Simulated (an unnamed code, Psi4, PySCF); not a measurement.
Atomisation energy: 5 cases among radicals of organics with nitrogen, in kcal/mol, species as SMILES. Set-up: frozen cores in correlated levels; 6-31G* and kin with 6d, 5d where marked; spin-orbit terms left out; no dispersion term unless named; atomisation electronic, to ground-state atoms; non-relativistic; open shells spin-unrestricted. CBS marks a two-point X^-3 extrapolation of the correlation energy; Hartree-Fock from the larger set. The bracket is a focal-point correction in the basis named. First-principles rows: single points at B3LYP-D3(BJ) geometries (unnamed code).

Coupled cluster (unnamed code) is a level with limits of its own, used here on species with T1 under 0.025 (0.045 for open shells) and stable references: (a) RI-MP2/CBS(cc-pVTZ,cc-pVQZ)+[CCSD(T)-MP2]/cc-pVDZ; (b) RI-MP2/CBS(aug-cc-pVTZ,aug-cc-pVQZ)+[CCSD(T)-MP2]/aug-cc-pVTZ; (c) RI-MP2/CBS(cc-pVTZ,cc-pVQZ)+[CCSD(T)-MP2]/cc-pVTZ; (d) CCSD(T)/CBS(cc-pVTZ,cc-pVQZ).

```
species       atoms  coupled cluster  difference of HF/3-21G (unnamed code)  difference of BP86/6-31G* (5d) (PySCF)  difference of B3LYP/3-21G (unnamed code)  difference of wB97X-D/6-31G* (Psi4)  difference of r2SCAN-D4/def2-TZVPD (unnamed code + dftd4)  difference of wB97X-V/def2-TZVPD (unnamed code)
------------  -----  ---------------  -------------------------------  --------------------------------------  ----------------------------------  -----------------------------------  ---------------------------------------------------  -----------------------------------------
[NH]C (CH4N)      6        474.2 (b)                           -167.3                                    19.2                               -14.2                                 -0.7                                                  2.3                                        3.2
[CH]1CN1          7        606.2 (c)                           -240.9                                    29.6                               -29.6                                  1.4                                                  6.7                                        6.3
[CH2]CN           9        768.4 (c)                           -250.0                                    25.0                               -20.3                                 -2.9                                                  2.6                                        1.9
CN(C)[CH2]       12       1061.5 (a)                           -327.5                                    37.0                               -17.1                                  1.7                                                  2.6                                        3.5
CC(C)[CH]N       15       1366.4 (d)                           -404.0                                    42.7                               -21.7                                  2.6                                                  5.4                                        5.3
```

| level | cases | mean signed difference | mean absolute difference | median absolute difference | largest absolute difference |
|---|---|---|---|---|---|
| HF/3-21G (unnamed code) | 5 | -277.94 | 277.94 | 250.00 | 404.0 |
| BP86/6-31G* (5d) (PySCF) | 5 | 30.70 | 30.70 | 29.60 | 42.7 |
| B3LYP/3-21G (unnamed code) | 5 | -20.58 | 20.58 | 20.30 | 29.6 |
| wB97X-D/6-31G* (Psi4) | 5 | 0.42 | 1.86 | 1.70 | 2.9 |
| r2SCAN-D4/def2-TZVPD (unnamed code + dftd4) | 5 | 3.92 | 3.92 | 2.60 | 6.7 |
| wB97X-V/def2-TZVPD (unnamed code) | 5 | 4.04 | 4.04 | 3.50 | 6.3 |

HF/3-21G lies above in 0 of 5 cases and within 2 kcal/mol in 0; mean signed difference -277.94 kcal/mol, mean absolute 277.94 kcal/mol (219.40 over the 3 cases of up to 9 atoms, 365.75 over the larger). These figures hold for the species listed. A straight line through its differences against the number of atoms has a slope of -23.92 kcal/mol an atom.

How the rows were picked: cases drawn at random among the computed members of the class with clean coupled-cluster diagnostics. The batch they came from held 6 cases of this property in the class: 0 with a tabulated value, 5 with clean coupled cluster alone, 1 with neither, which enter no statistics. The levels are drawn from those run on every case listed, the commonest habits more often. No case is left out for the size of its miss. Left out are saddle points of the reference geometry, anions that the best level run finds unbound, excited spin states, species near biochemistry, cases with under five habitual levels, runs that failed or whose electronic state is in doubt, and table entries that another table contradicts.
